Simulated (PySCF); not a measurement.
**Unknown compound**

An unknown has the formula C4H8O. Its calculated NMR data are:

$^{1}$H NMR (400 MHz, computed): δ 6.62 (dq, J = 13.6, 2.0 Hz, 1H), 4.63 (dq, J = 13.6, 7.7 Hz, 1H), 3.40 (s, 3H), 1.69 (dd, J = 7.7, 2.0 Hz, 3H).

$^{13}$C{$^{1}$H} NMR (computed): δ 155.7 (CH), 100.2 (CH), 55.5 (CH3), 16.4 (CH3).

Gas phase, non-relativistic Hamiltonian, one computed conformer, fast rotation and ring inversion assumed for equivalent nuclei. J: B3LYP/pcJ-1 (without the spin–dipole term); σ from GIAO-B97-2/pcSseg-2; PBE0-D3(BJ)/def2-SVP structure; PySCF 2.14.0 with density-fitted response routines.

References, each an isolated molecule treated in the same way: $^{1}$H, $^{13}$C vs TMS.

Task: What is the structure?

Result: 
1. Rings plus π bonds: 1 (no ring in the answer).
2. 4 carbon signals for 4 carbons: no two carbons are equivalent.
3. Carbon types of the structure: 2 × CH, 2 × CH3, which accounts for all hydrogens.
4. δC 155.7: alkene carbon bearing oxygen; an sp2 carbon further deshielded by the attached heteroatom.
5. δC 100.2: β carbon of an enol-ether or enamine type C=C; the O or N lone pair pushes π density onto this β carbon and shields it.
6. δC 55.5: methyl carbon bonded to O; the inductive effect lowers its shielding.
7. δH 6.62: hydrogen on an alkene carbon bearing oxygen; olefinic region.
8. δH 4.63: hydrogen on a β carbon of an enol-ether or enamine type C=C; lone-pair donation from O or N shields it, upfield of ordinary alkene protons.
9. δH 3.40: hydrogen on a methyl carbon bonded to O; its carbon carries O, hence the downfield position.
10. δH 1.69: hydrogen on an allylic methyl carbon; allylic position.
11. The protons at 4.63 and 6.62 share a coupling of 13.6 Hz (vicinal, trans across C=C).
12. The protons at 1.69 and 4.63 share a coupling of 7.7 Hz (vicinal).

The compound is `C/C=C/OC`.

This is the structure that produced the data.

Splittings below 1 Hz are ignored in the labels, and close J values are merged. Unscaled 3J(H,H) at this level run about 10 % above measured values. Shifts are as computed. Against solution values, carbons near 30 ppm lie about +4 ppm off and those near 130 ppm about +7 ppm. Of 1211 compounds with measured shifts, 218 miss one by over three times the rms of a fit or turn the order of signals round; such compounds aren't used in these exercises.

Wall time of the runs with 13 atoms in the input: B3LYP/pcJ-1 indirect spin-spin coupling, 19 s; B97-2/pcSseg-2 NMR shielding, 30 s. They ran on one thread (processor not recorded). This isn't a like-for-like benchmark.
